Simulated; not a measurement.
# Lattice constants (Å) in related cells

A. GaP (zinc blende, F-43m)
B. GaAs (zinc blende, F-43m)

Computed with an electronic-structure code (plane waves, PAW), the program's default PAW set. Each column's cells are at rest at that level. Cells are local rest points, mostly with their start's symmetry. Distinct lengths of the conventional cell; for sheets those of the run's cell.

```tsv
system	PBE
A	5.505
B	5.746
```

With PBE the first length of B exceeds that of A by 0.241 Å.

The program is an electronic-structure code.
